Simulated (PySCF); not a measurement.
Gas-phase reaction: 4 AlF3.NH3 ⇌ Al2F6 + 2 AlH3.NH3 + 2 N + 3 F2

Computed with PySCF and rigid-rotor harmonic-oscillator thermochemistry at 1 bar. S°(298 K) at PBE0/def2-TZVP differs from the NASA 1993 table for Al2F6 (+7 J/mol/K); whether the harmonic model or the table's entry is off was not settled. † marks an energy on the PBE0/def2-TZVP geometry and frequencies; other levels use their own. MP2 freezes the core. 6-31G* has spherical d functions here. Open shells (unrestricted): N (multiplicity 4); the rest are closed-shell singlets. B3LYP is the form with VWN-RPA correlation. Adducts (AlF3.NH3, AlH3.NH3) have no counterpoise correction, and HF, PBE, BLYP, B3LYP and PBE0 lack dispersion. AlF3.NH3, AlH3.NH3: computed as isolated molecules; such fragments, hydroxides, amides, oligomers or adducts are transient or little studied in the gas. MP2 isn't extrapolated to the basis-set limit; its ΔH°(298 K) is 3851.4 kJ in def2-SVP and 4014.3 kJ in def2-TZVPP. The harmonic model lacks anharmonicity and excited electronic states, which grow with temperature; levels with a mode under 35 cm⁻¹ are left out. Soft modes under 120 cm⁻¹ make the harmonic entropy rough for AlF3.NH3, Al2F6.

```
level               ΔE electronic, kJ  ΔH°(298 K), kJ  ΔS°(298 K), J/K  ΔG°(2000 K), kJ
------------------  -----------------  --------------  ---------------  ---------------
B3LYP/6-31G*                     3783            3676              459             2737
BLYP/def2-TZVP†                  3886            3780              443             2874
HF/6-31G*                        3483            3368              466             2414
HF/def2-TZVP†                    3609            3503              443             2597
M06-2X/def2-TZVP†                4095            3989              443             3084
MP2/def2-SVP†                    3957            3851              443             2946
PBE/def2-TZVP†                   3930            3824              443             2918
PBE0/def2-QZVP†                  4006            3900              443             2994
PBE0/def2-SVP†                   3900            3794              443             2889
LDA/def2-TZVP†                   4214            4108              443             3203
ωB97X-V/def2-TZVP†               3975            3869              443             2963
```
ΔH° is lowest at HF/6-31G* and highest at LDA/def2-TZVP†. No reference value is set beside these.
